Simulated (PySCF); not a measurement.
Gas-phase reaction: 4 Al + O₂ ⇌ 2 Al₂O

Computed with PySCF (xtb for GFN2) and rigid-rotor harmonic-oscillator thermochemistry at 1 bar. 'Table' is the NASA 1993 thermochemical table (part measured, part estimated). After a fit of one offset per element over all species, the range-separated, M06-2X, PBE0/def2-QZVP and CCSD(T)/def2-TZVPP enthalpies, where run, lie to one side of the table for Al₂O (-34 kJ/mol): a fault of the table's entry, another state or a shared error of the levels is possible; this was not checked at source. S°(298 K) at PBE0/def2-TZVP differs from the NASA 1993 table for Al₂O (+6 J/mol/K); whether the harmonic model or the table's entry is off was not settled. † marks an energy on the PBE0/def2-TZVP geometry and frequencies; other levels use their own. CCSD(T) freezes the core. Open shells (unrestricted): Al (multiplicity 2, electronic degeneracy 6), O₂ (multiplicity 3); the rest are closed-shell singlets. GFN2 has no spin-polarisation term. Spin-orbit splitting is ignored; it lowers the true energy and changes the entropy of Al. CCSD(T) isn't extrapolated to the basis-set limit; its ΔH°(298 K) is -1517.6 kJ in def2-SVP and -1578.4 kJ in def2-TZVPP. The harmonic model lacks anharmonicity and excited electronic states, which grow with temperature; levels with a mode under 35 cm⁻¹ are left out. Soft modes under 120 cm⁻¹ make the harmonic entropy rough for Al₂O. The table's entry may be an old estimate for Al₂O (not checked at source).

ΔH° and ΔS° at 298 K: table -1609 kJ, -359 J/K; CCSD(T)/def2-TZVPP† -1578 kJ, -347 J/K; GFN2-xTB -2455 kJ, -364 J/K; M06-2X/def2-TZVP† -1651 kJ, -347 J/K.

With the heat capacities included, give log10 K at 800, 1000, 1200, 1800, 2500 K for each.


```csv
T (K),table,CCSD(T)/def2-TZVPP†,GFN2-xTB,M06-2X/def2-TZVP†
800,86.3,84.9,141.2,89.6
1000,65.2,64.3,109.2,68.0
1200,51.2,50.5,87.8,53.7
1800,27.9,27.7,52.2,29.8
2500,14.9,14.9,32.3,16.4
```
Ten kJ in ΔG° is worth 0.65 decades in K at 800 K and 0.21 at 2500 K. Holding ΔH° and ΔS° at their 298 K values would give 14.9 (table), 14.8 (CCSD(T)/def2-TZVPP†), 32.3 (GFN2-xTB) at 2500 K.
